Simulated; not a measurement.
Born–Oppenheimer molecular dynamics of F₂H₂Si (5 atoms, charge 0, multiplicity 1). It starts from a relaxed structure.

All numbers below come from RKS B3LYP-D4/6-31G*.

```json
{
  "ensemble": "NVT, Nosé–Hoover chain",
  "time step": "0.5 fs",
  "steps asked": "166",
  "set temperature": "400 K",
  "thermostat": "time constant 100 fs, chain length 3",
  "seed": "986430"
}
```

Frames 1 fs apart, positions in Å, forces in eV/Å.

Velocities at 20.0 fs (Å/ps):

```
Si -0.68 -0.33 -2.17
F -0.37 -1.10 4.54
H 15.66 -6.16 -19.35
H -8.32 -20.71 -21.38
F 0.98 3.02 0.84
```

```xyz
5
Properties=species:S:1:pos:R:3:forces:R:3 time_fs=20.0 energy_less_start_eV=0.033 T=320
Si 0.013 0.022 -0.024 -0.81 0.24 0.64
F -0.009 -0.015 1.595 0.11 0.16 -0.65
H 1.367 -0.066 -0.527 0.66 0.09 -0.09
H -0.732 1.234 -0.513 0.24 -0.34 0.22
F -0.744 -1.294 -0.512 -0.20 -0.14 -0.12
5
Properties=species:S:1:pos:R:3:forces:R:3 time_fs=21.0 energy_less_start_eV=0.032 T=323
Si 0.012 0.022 -0.026 -0.26 0.16 0.66
F -0.010 -0.017 1.599 0.12 0.20 -0.87
H 1.385 -0.072 -0.547 0.21 0.14 0.12
H -0.739 1.212 -0.533 0.20 -0.18 0.24
F -0.743 -1.291 -0.511 -0.27 -0.31 -0.15
5
Properties=species:S:1:pos:R:3:forces:R:3 time_fs=22.0 energy_less_start_eV=0.047 T=285
Si 0.011 0.022 -0.028 0.29 0.04 0.69
F -0.010 -0.017 1.603 0.13 0.23 -1.07
H 1.405 -0.076 -0.565 -0.23 0.18 0.32
H -0.745 1.188 -0.551 0.13 0.02 0.23
F -0.742 -1.288 -0.511 -0.33 -0.47 -0.17
5
Properties=species:S:1:pos:R:3:forces:R:3 time_fs=23.0 energy_less_start_eV=0.075 T=213
Si 0.011 0.022 -0.029 0.76 -0.09 0.74
F -0.010 -0.018 1.607 0.14 0.26 -1.23
H 1.423 -0.079 -0.580 -0.57 0.22 0.48
H -0.749 1.165 -0.567 0.04 0.24 0.20
F -0.742 -1.286 -0.510 -0.38 -0.63 -0.19
5
Properties=species:S:1:pos:R:3:forces:R:3 time_fs=24.0 energy_less_start_eV=0.107 T=132
Si 0.010 0.021 -0.030 1.10 -0.20 0.81
F -0.010 -0.019 1.609 0.14 0.29 -1.36
H 1.437 -0.079 -0.591 -0.78 0.24 0.59
H -0.752 1.143 -0.581 -0.04 0.43 0.17
F -0.741 -1.284 -0.510 -0.42 -0.76 -0.21
5
Properties=species:S:1:pos:R:3:forces:R:3 time_fs=25.0 energy_less_start_eV=0.130 T=72
Si 0.010 0.021 -0.032 1.27 -0.26 0.89
F -0.010 -0.020 1.612 0.14 0.31 -1.46
H 1.442 -0.077 -0.596 -0.86 0.24 0.64
H -0.757 1.126 -0.593 -0.10 0.58 0.16
F -0.741 -1.282 -0.509 -0.45 -0.88 -0.23
5
Properties=species:S:1:pos:R:3:forces:R:3 time_fs=26.0 energy_less_start_eV=0.139 T=50
Si 0.010 0.021 -0.032 1.25 -0.24 0.97
F -0.010 -0.020 1.613 0.14 0.32 -1.52
H 1.439 -0.073 -0.595 -0.81 0.23 0.62
H -0.762 1.114 -0.604 -0.11 0.64 0.16
F -0.741 -1.280 -0.509 -0.47 -0.96 -0.24
5
Properties=species:S:1:pos:R:3:forces:R:3 time_fs=27.0 energy_less_start_eV=0.132 T=67
Si 0.011 0.020 -0.033 1.03 -0.14 1.04
F -0.010 -0.020 1.613 0.14 0.33 -1.55
H 1.429 -0.067 -0.589 -0.63 0.21 0.55
H -0.768 1.108 -0.613 -0.07 0.62 0.20
F -0.741 -1.279 -0.509 -0.47 -1.02 -0.25
5
Properties=species:S:1:pos:R:3:forces:R:3 time_fs=28.0 energy_less_start_eV=0.118 T=105
Si 0.012 0.020 -0.033 0.63 0.01 1.09
F -0.010 -0.020 1.613 0.14 0.33 -1.54
H 1.413 -0.059 -0.576 -0.32 0.18 0.43
H -0.774 1.108 -0.621 0.01 0.52 0.27
F -0.742 -1.279 -0.508 -0.45 -1.04 -0.25
5
Properties=species:S:1:pos:R:3:forces:R:3 time_fs=29.0 energy_less_start_eV=0.105 T=137
Si 0.013 0.019 -0.033 0.09 0.19 1.15
F -0.010 -0.020 1.612 0.13 0.33 -1.50
H 1.393 -0.049 -0.560 0.09 0.14 0.25
H -0.781 1.113 -0.625 0.11 0.37 0.34
F -0.742 -1.279 -0.509 -0.42 -1.03 -0.25
5
Properties=species:S:1:pos:R:3:forces:R:3 time_fs=30.0 energy_less_start_eV=0.102 T=146
Si 0.015 0.019 -0.032 -0.52 0.37 1.19
F -0.010 -0.020 1.611 0.12 0.32 -1.42
H 1.375 -0.037 -0.542 0.56 0.09 0.06
H -0.786 1.121 -0.627 0.22 0.20 0.41
F -0.743 -1.280 -0.509 -0.38 -0.98 -0.24
5
Properties=species:S:1:pos:R:3:forces:R:3 time_fs=31.0 energy_less_start_eV=0.105 T=139
Si 0.016 0.018 -0.031 -1.05 0.50 1.20
F -0.009 -0.019 1.608 0.11 0.30 -1.30
H 1.362 -0.025 -0.522 0.96 0.05 -0.12
H -0.790 1.131 -0.624 0.30 0.05 0.46
F -0.744 -1.281 -0.509 -0.31 -0.90 -0.23
```

Of the whole run (83 fs, mean temperature of the second half 211 K): The conserved energy stayed within 0.16 meV per atom of its start (net change 0.15 meV per atom), so the integration is sound. The mean temperature of the second half is 47 % below the set value. A run of 0.083 ps of so small a system gives no equilibrium averages.

Time of the run: 3.4 min on 1 thread of AMD EPYC 7B13 (Zen 3) (shared host), peak memory 0.12 GiB.
